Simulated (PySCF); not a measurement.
Work out the structure from these simulated measurements.

Formula: C3H4O2.

| Item | Value |
| --- | --- |
| Polarisability | 41.8 au [PBE0/def2-SVPD] |
| UV, first state | lowest singlet excitation: 4.21 eV (295 nm, f = 0.000) [TDDFT PBE0/def2-SVPD] |
| XPS | C1s 292.9, C1s 293.0, C1s 293.9, O1s 538.4, O1s 539.5 eV [ΔSCF SCAN, pcX-2 on the ionised atom, pcseg-1 elsewhere, spin-free X2C] |
| Rotational structure | rotational constants A, B, C: 18.909, 3.285, 3.152 GHz [GFN2-xTB] |
| UV, strongest line | among the 8 lowest singlet transitions: S3 at 7.18 eV (173 nm, f = 0.184) [TDDFT PBE0/def2-SVPD] |
| Dipole | 2.53 D [PBE0/def2-SVPD] |
| Triplet | lowest triplet excitation (Tamm–Dancoff): 3.57 eV [TDA PBE0/def2-SVPD] |

The electronic properties come from PySCF, for the isolated species, density fitting. Levels stand in brackets. One conformer (not necessarily the lowest) at the GFN2-xTB geometry, without solvent, vibrations or thermal averaging.

Problem. Propose a structure and show how it fits.

Solution. Numbering: `[O:1]=[CH:2][C@H:3]1[CH2:4][O:5]1`. Its formula, C3H4O2, gives 2 degrees of unsaturation: 1 ring and 1 π bond in the structure found. The core levels belong to: C1s 292.9 eV, sp3 carbon bound to oxygen [C3]; C1s 293.0 eV, sp3 carbon bound to oxygen [C4]; C1s 293.9 eV, aldehyde carbon [C2]; O1s 538.4 eV, aldehyde oxygen [O1]; O1s 539.5 eV, epoxide oxygen [O5]. S1 is mainly HOMO→LUMO (weight 0.97); the largest Löwdin shares of the orbital it empties are 0.54 on the aldehyde oxygen, 0.16 on the aldehyde carbon, 0.10 on an sp3 carbon bound to oxygen and 0.09 on the epoxide oxygen, of the orbital it fills 0.38 on the aldehyde carbon, 0.34 on the aldehyde oxygen and 0.07 on each of 2 atoms of one kind (sp3 carbon bound to oxygen). The optimised geometry has point group C1 and is an asymmetric top. Structure: glycidaldehyde, `O=C[C@H]1CO1`. Computed isomers that give other values at the same levels: `C=COC=O` (rotational constant A: 21.108 GHz; this holds for the one conformer computed); `C=CC(=O)O` (rotational constant A: 11.234 GHz; this holds for the one conformer computed); `O=C1COC1` (lowest singlet excitation: 4.40 eV (282 nm, f = 0.000)). The assignments are read from this structure; whether some other isomer fits the data as well wasn't checked. The mirror image fits equally.

The values belong to the conformer `[O:1]=[CH:2][C@H:3]1[CH2:4][O:5]1`: O1–C2–C3–C4 133°.

Run times: 5 timed runs behind this (inputs of 9 atoms) took 12 to 22 s of wall time each (median 14 s), on one thread of Arm Neoverse V1 (where recorded). Some hosts were shared with other jobs, which can slow a run.
